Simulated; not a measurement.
Reading a saddle point

A first-order saddle point of CH2OS2, closed shell, PBE0-D4/def2-TZVP, with one imaginary mode of 1706i cm⁻¹:

```xyz
6
angstrom
H 1.1812 -0.3989 -1.1406
O 0.1268 -0.9812 -0.5675
C 0.1078 0.1547 -0.0135
S -1.0663 0.6328 1.1590
S 1.3779 1.1304 -0.5738
H -1.7274 -0.5378 1.1363
```

Computed with an electronic-structure code (basis: def2-TZVPP and def2-QZVPP); correlated methods freeze the cores. Extrapolation: Hartree–Fock as exp(−7.88 √X), correlation as X^−2.97.

**Question.** Which contacts change along the imaginary mode, and what lies on either side? (Judge from chemistry; the calculation decides.)

**Answer.** By the calculation: The step is CH₂OS₂ ([OH][C]([S])[SH]) → CH₂OS₂ ([O][C]([SH])[SH]). Shortening one way: H1–S5; lengthening the same way: H1–O2.
| pair | one side (Å) | saddle (Å) | other side (Å) |
| --- | --- | --- | --- |
| H1–S5 | 2.56 | 1.64 | 1.34 |
| H1–O2 | 0.97 | 1.33 | 2.56 |

**Question.** Which side is lower, and how far does the saddle lie above each? (An estimate is asked for; the value comes from the calculation.)

**Answer.** Computed: The side with H1–S5 short is lower by 0.156 eV; the saddle lies 1.400 eV above it and 1.244 eV above the other (CCSD(T) at an estimated basis limit (MP2 extrapolated from triple and quadruple zeta, plus CCSD(T) − MP2 in triple zeta); electronic energies).

The T1 diagnostic stays at or below 0.020.

Labels in which every atom is bracketed show which atoms are joined, not bond orders.

For scale, one of the runs: CCSD(T)/def2-TZVPP, 174 basis functions, launched by `dft run in.yaml --threads 2 --pin off --events-out ev --progress --plain --max-ram 4352MiB`. Hardware: 2 CPU threads of an Intel Xeon Platinum 8488C, shared host. Wall time 23 s; peak host memory 1.5 GiB.
